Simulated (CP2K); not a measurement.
# MNDO run of C2H2F3 (SMILES [CH2]C(F)(F)F)

What is the vertical electron affinity of C2H2F3 at MNDO? 

The results are computed with CP2K 2026.2.

4 further runs of the same task are left out: 2 that didn't finish, 2 set aside as unsound or not needed.

### Step 1. The structure to begin with

C2H2F3: 7 atoms, total charge 0, spin state doublet. As SMILES, `[CH2]C(F)(F)F`. Geometry: relaxed at PBE0-D4/def2-TZVP.

Bond lengths: C1–C2 1.475 Å, C2–F3 1.348 Å, C2–F4 1.340 Å, C2–F5 1.340 Å, C1–H6 1.079 Å, C1–H7 1.079 Å. Angles: C1–C2–F3 112.0°, C1–C2–F4 111.7°, C1–C2–F5 111.7°, F3–C2–F4 106.7°, F3–C2–F5 106.7°, F4–C2–F5 107.7°, C2–C1–H6 119.0°, C2–C1–H7 119.0°, H6–C1–H7 121.5°.

### Step 2. The energy at MNDO

The input, qs.inp:

```
&GLOBAL
    PROJECT qs
    RUN_TYPE ENERGY
    PRINT_LEVEL MEDIUM
&END GLOBAL
&FORCE_EVAL
    METHOD Quickstep
    &DFT
        MULTIPLICITY 2
        UKS T
        &QS
            METHOD MNDO
            EPS_DEFAULT 1.0E-10
            &SE
                &COULOMB
                    CUTOFF [angstrom] 50
                    RC_RANGE [angstrom] 0
                &END COULOMB
                &EXCHANGE
                    CUTOFF [angstrom] 50
                    RC_RANGE [angstrom] 0
                &END EXCHANGE
            &END SE
        &END QS
        &POISSON
            PERIODIC NONE
            POISSON_SOLVER ANALYTIC
        &END POISSON
        &SCF
            SCF_GUESS ATOMIC
            EPS_SCF 1.0E-07
            MAX_SCF 100
            ADDED_MOS 4
            &DIAGONALIZATION
                ALGORITHM STANDARD
            &END DIAGONALIZATION
            &MIXING
                METHOD DIRECT_P_MIXING
                ALPHA 0.4
            &END MIXING
        &END SCF
        # extra output
        &PRINT
            &MOMENTS
                PERIODIC F
                REFERENCE COM
                MAX_MOMENT 1
            &END MOMENTS
            &MO ON
                ENERGIES T
                OCCUPATION_NUMBERS T
                NDIGITS 6
                &EACH
                    QS_SCF 0
                &END EACH
                ADD_LAST NUMERIC
            &END MO
            &HIRSHFELD OFF
            &END HIRSHFELD
        &END PRINT
    &END DFT
    &SUBSYS
        &CELL
            ABC 10.1 10.9 10.2
            PERIODIC NONE
        &END CELL
        &COORD
            C     -0.264300     0.823800     0.273900
            C      0.195600    -0.510000    -0.157200
            F     -0.758400    -1.177200    -0.836600
            F      0.534300    -1.279100     0.886000
            F      1.259800    -0.430000    -0.967200
            H     -0.791300     0.918400     1.211200
            H     -0.175800     1.654100    -0.410200
        &END COORD
        &TOPOLOGY
            &CENTER_COORDINATES
            &END CENTER_COORDINATES
        &END TOPOLOGY
    &END SUBSYS
&END FORCE_EVAL
```

On the command line:

```sh
$ OMP_NUM_THREADS=1 cp2k.psmp -i qs.inp > qs.out 2>&1
```

The log of the run:

```text
CP2K| version string:                                       CP2K version 2026.2
[...]
 GLOBAL| Method name                                                        CP2K
[...]
 GLOBAL| Run type                                                         ENERGY
[...]
                             - Atoms:                                          7
[...]
                             - Spherical basis functions:                     22
[...]
 Number of electrons:                                                         16
[...]
     1 P_Mix/Diag. 0.40E+00    0.0     0.40149116       -57.3887192708 -5.74E+01
[...]
    19 DIIS/Diag.  0.90E-07    0.0     0.00000010       -63.2890944182  1.21E-13
  *** SCF run converged in    19 steps ***
  Core-core repulsion energy [eV]:                           2600.26464706100569
  Core Hamiltonian energy [eV]:                             -2886.64838644583551
  Two-electron integral energy [eV]:                        -2871.60020552427250
  Electronic energy [eV]:                                   -4322.44848920797176
  Total energy [eV]:                                        -1722.18384214696607
  Atomic reference energy [eV]:                              1716.66224572536521
  Heat of formation [kcal/mol]:                              -127.33104847718427
[...]
 SE_DIPOLE| Moment [Debye]          0.83015092      -2.26435300      -0.71479698
 SE_DIPOLE| Derivative [a.u.]       0.00000000       0.00000000       0.00000000
 ENERGY| Total FORCE_EVAL ( QS ) energy [hartree]            -63.289094418181307
[...]
```

Wall time 0.97 s (1 thread of Intel Xeon 6975P-C (Granite Rapids), shared host); peak memory 0.18 GiB.

### Step 3. The singlet anion, same level

The input, job.inp:

```
&GLOBAL
   PROJECT_NAME job
   RUN_TYPE ENERGY
   PRINT_LEVEL MEDIUM
&END

&FORCE_EVAL
   METHOD QS
   &DFT
      CHARGE -1
      &QS
         METHOD MNDO
         EPS_DEFAULT 1.0E-10
         &SE
            &COULOMB
               CUTOFF [angstrom] 50
               RC_RANGE [angstrom] 0
            &END
            &EXCHANGE
               CUTOFF [angstrom] 50
               RC_RANGE [angstrom] 0
            &END
         &END
      &END
      # cluster boundary conditions
      &POISSON
         PERIODIC NONE
         POISSON_SOLVER ANALYTIC
      &END
      # SCF settings
      &SCF
         SCF_GUESS ATOMIC
         EPS_SCF 1.0E-07
         MAX_SCF 80
         ADDED_MOS 2
         &DIAGONALIZATION
            ALGORITHM STANDARD
         &END
         &MIXING
            METHOD DIRECT_P_MIXING
            ALPHA 0.4
         &END
      &END
      &PRINT
         &MOMENTS
            PERIODIC F
            REFERENCE COM
            MAX_MOMENT 1
         &END
         &MO ON
            ENERGIES T
            OCCUPATION_NUMBERS T
            NDIGITS 6
            &EACH
               QS_SCF 0
            &END
            ADD_LAST NUMERIC
         &END
         &HIRSHFELD OFF
         &END
      &END
   &END
   &SUBSYS
      &CELL
         ABC 10.1 10.9 10.2
         PERIODIC NONE
      &END
      &COORD
         C     -0.264300     0.823800     0.273900
         C      0.195600    -0.510000    -0.157200
         F     -0.758400    -1.177200    -0.836600
         F      0.534300    -1.279100     0.886000
         F      1.259800    -0.430000    -0.967200
         H     -0.791300     0.918400     1.211200
         H     -0.175800     1.654100    -0.410200
      &END
      &TOPOLOGY
         &CENTER_COORDINATES
         &END
      &END
   &END
&END
```

On the command line:

```sh
$ OMP_NUM_THREADS=1 cp2k.psmp job.inp > job.out
```

The log of the run:

```text
CP2K| version string:                                       CP2K version 2026.2
[...]
 GLOBAL| Method name                                                        CP2K
[...]
 GLOBAL| Run type                                                         ENERGY
[...]
                             - Atoms:                                          7
[...]
                             - Spherical basis functions:                     22
[...]
 Number of electrons:                                                         32
[...]
     1 P_Mix/Diag. 0.40E+00    0.0     0.67462741       -57.8024395487 -5.78E+01
[...]
    16 DIIS/Diag.  0.45E-07    0.0     0.00000008       -63.3174467053 -1.21E-13
  *** SCF run converged in    16 steps ***
  Core-core repulsion energy [eV]:                           2600.26464706100569
  Core Hamiltonian energy [eV]:                             -2932.96520551097728
  Two-electron integral energy [eV]:                        -2780.50957732936013
  Electronic energy [eV]:                                   -4323.21999417565712
  Total energy [eV]:                                        -1722.95534711465143
  Atomic reference energy [eV]:                              1716.66224572536521
  Heat of formation [kcal/mol]:                              -145.12237709664507
[...]
 SE_DIPOLE| Moment [Debye]         -1.18075041       3.63037020       1.19701094
 SE_DIPOLE| Derivative [a.u.]       0.00000000       0.00000000       0.00000000
 ENERGY| Total FORCE_EVAL ( QS ) energy [hartree]            -63.317446705288511
[...]
```

Wall time 0.93 s (1 thread of Intel Xeon 6975P-C (Granite Rapids), shared host); peak memory 0.18 GiB.

### Step 4. Outcome

Level: MNDO.

| quantity | value |
| --- | --- |
| doublet C2H2F3: total energy | -63.28909 Eh |
| doublet C2H2F3: dipole moment | 2.52 D |
| doublet C2H2F3: HOMO energy (highest over α and β) | -11.49 eV |
| doublet C2H2F3: LUMO energy (lowest over α and β) | -0.46 eV |
| doublet C2H2F3: heat of formation | -127.3 kcal/mol |
| singlet anion: total energy | -63.31745 Eh |
| singlet anion: HOMO energy | -1.11 eV |
| singlet anion: LUMO energy | 9.70 eV |
| singlet anion: HOMO–LUMO gap | 10.81 eV |
| singlet anion: heat of formation | -145.1 kcal/mol |
| vertical electron affinity (to the singlet anion) | 0.772 eV |

In words: At fixed nuclei the extra electron is bound by 0.77 eV (74.4 kJ/mol). A minimal valence basis can't be trusted even for the sign of an electron affinity.
